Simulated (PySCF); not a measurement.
**wB97X-V/STO-3G run of OCS (SMILES O=C=S)**

What is the vertical singlet–triplet gap of OCS at wB97X-V/STO-3G? 

The results are computed with PySCF 2.14.0.

10 further runs of the same task are left out: 10 set aside as unsound or not needed.

## (1) The system as given

OCS has 3 atoms, charge 0, and is taken as a singlet. SMILES: `O=C=S`. The coordinates come from a GFN2-xTB relaxation.

Bond lengths: O1–C2 1.154 Å, C2–S3 1.538 Å. Angles: O1–C2–S3 179.7°.

## (2) A single-point energy at wB97X-V/STO-3G

calc.py reads:

```python
from pyscf import gto, dft

mol = gto.Mole()
mol.atom = 'O 0.917690 0.682680 0.579560; C 0.092740 0.066300 0.058350; S -1.010430 -0.748980 -0.637910'
mol.max_memory = 1860
mol.charge = 0
mol.basis = 'sto-3g'
mol.verbose = 3
mol.spin = 0
mol.build()

mf = dft.RKS(mol, xc='wb97x-v')
mf.grids.level = 5
mf.conv_tol = 1e-10
mf.nlcgrids.level = 1
mf.kernel()
if not mf.converged:
    mf = mf.newton().run(mf.mo_coeff, mf.mo_occ)

energy = mf.e_tot
print('Final energy', energy)
```

Command:

```bash
OMP_NUM_THREADS=1 python calc.py
```

The program printed:

```text
converged SCF energy = -505.513404927939
Final energy -505.51340492793855
```

Run time: 11 s. Hardware: 1 thread of Arm Neoverse V1, shared host; peak memory 0.19 GiB.

## (3) The triplet, same level

calc.py reads:

```python
from pyscf import gto, dft

system = gto.M(
    atom='''
O    0.917690   0.682680   0.579560
C    0.092740   0.066300   0.058350
S   -1.010430  -0.748980  -0.637910
''',
    max_memory=1860,
    charge=0,
    basis='sto-3g',
    verbose=3,
    spin=2,
)

ks = dft.UKS(system, xc='wb97x-v')
ks.conv_tol = 1e-10
ks.nlcgrids.level = 1
ks.grids.level = 5
ks.kernel()
if not ks.converged:
    ks = ks.newton().run(ks.mo_coeff, ks.mo_occ)

energy = ks.e_tot
print('E = %.10f Eh' % energy)
```

Command:

```bash
OMP_NUM_THREADS=1 python calc.py
```

The program printed:

```text
WARN: HOMO 0.0917195993435718 >= LUMO -0.297042900770032

converged SCF energy = -505.316858811896  <S^2> = 2.0009044  2S+1 = 3.0006028
E = -505.3168588119 Eh
```

It took 18 s on 1 thread of Arm Neoverse V1, shared host; peak memory 0.2 GiB.

## (4) Outcome

Level: wB97X-V/STO-3G.

```
                                        quantity          value
                           singlet: total energy  -505.51340 Eh
                          singlet: dipole moment         0.22 D
                            singlet: HOMO energy       -7.18 eV
                            singlet: LUMO energy        5.80 eV
                          singlet: HOMO–LUMO gap       12.98 eV
                           triplet: total energy  -505.31686 Eh
                          triplet: dipole moment         1.46 D
     triplet: HOMO energy (highest over α and β)       -1.78 eV
      triplet: LUMO energy (lowest over α and β)        0.35 eV
                                   triplet: ⟨S²⟩          2.001
vertical energy of the triplet above the singlet       5.348 eV
```

**Reading.** At this shape the triplet lies 5.35 eV (516 kJ/mol) above the singlet. In a minimal basis such a difference can be off by several eV, whatever the method. Mulliken charges (triplet) run from -0.16 on C2 to +0.28 on S3; they depend strongly on the basis.
